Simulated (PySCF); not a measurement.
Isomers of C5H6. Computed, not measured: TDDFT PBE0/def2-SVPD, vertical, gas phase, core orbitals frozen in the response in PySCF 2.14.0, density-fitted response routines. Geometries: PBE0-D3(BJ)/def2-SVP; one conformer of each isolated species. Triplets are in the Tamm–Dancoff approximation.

A. `C=C=C=CC`
B. `C=CC1=CC1`
C. `C1C(C=1)=CC`
D. `C=CC1C=C1`

Lowest singlet levels (six at most, fewer where fewer were computed) with oscillator strengths:

1. 3.94 eV (f 0.010); 5.57 eV (f 0.001); 5.94 eV (f 0.000); 6.10 eV (f 0.008); 6.23 eV (f 0.000); 6.81 eV (f 0.002); T1 2.98 eV
2. 5.32 eV (f 0.047); 6.06 eV (f 0.034); 6.98 eV (f 0.057); 6.99 eV (f 0.481); 7.02 eV (f 0.000); 7.28 eV (f 0.011); T1 4.01 eV
3. 4.15 eV (f 0.000); 5.26 eV (f 0.479); 5.57 eV (f 0.000); 6.49 eV (f 0.003); 6.99 eV (f 0.190); 7.08 eV (f 0.013); T1 2.64 eV
4. 5.09 eV (f 0.350); 5.65 eV (f 0.001); 6.51 eV (f 0.011); 6.69 eV (f 0.003); 6.85 eV (f 0.019); 6.92 eV (f 0.122); T1 2.86 eV

Task: Which spectrum belongs to which structure?

Result: 1 = C, 2 = D, 3 = A, 4 = B.
- A: S1 at 4.15 eV, HOMO-1→LUMO (99%); Löwdin shares by element: HOMO carbon 84% or more (atoms not listed hold the other 16%); LUMO carbon 83% or more (atoms not listed hold the other 17%); HOMO -6.72 and LUMO -1.39 eV; point group Cs, 2 of its 6 listed states under f = 0.0005.
- B: S1 at 5.09 eV, HOMO→LUMO (95%); Löwdin shares by element: HOMO carbon 74% or more (atoms not listed hold the other 26%); LUMO carbon 84% or more (atoms not listed hold the other 16%); HOMO -6.61 and LUMO -1.15 eV; point group Cs.
- C: S1 at 3.94 eV, HOMO→LUMO (99%); Löwdin shares by element: HOMO carbon 83% or more (atoms not listed hold the other 17%); LUMO carbon 86% or more, hydrogen 7% or more; HOMO -5.67 and LUMO -0.55 eV; point group Cs, 2 of its 6 listed states under f = 0.0005.
- D: S1 at 5.32 eV, HOMO→LUMO (88%), HOMO→LUMO+1 (8%); Löwdin shares by element: HOMO carbon 80% or more (atoms not listed hold the other 20%); LUMO carbon 76% or more (atoms not listed hold the other 24%); HOMO -6.90 and LUMO -0.41 eV; point group Cs, 1 of its 6 listed states under f = 0.0005.

Timing: 4 timed runs behind this (TDDFT PBE0/def2-SVPD; inputs of 11 atoms) took 20 to 50 s of wall time each, on one thread (processor not recorded).
